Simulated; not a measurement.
Lattice constants (Å) in related cells

A. GaAs (zinc blende, F-43m)
B. BP (zinc blende, F-43m)

Computed with an electronic-structure code (plane waves, PAW), its PAW set soft_1. Each column's cells are at rest at that level. No structure search was made; lower ones may exist. Distinct lengths of the conventional cell; for sheets those of the run's cell.

| system | PBE |
|---|---|
| A | 5.746 |
| B | 4.548 |

With PBE the first length of A exceeds that of B by 1.198 Å.

The program is a code for electronic structure.
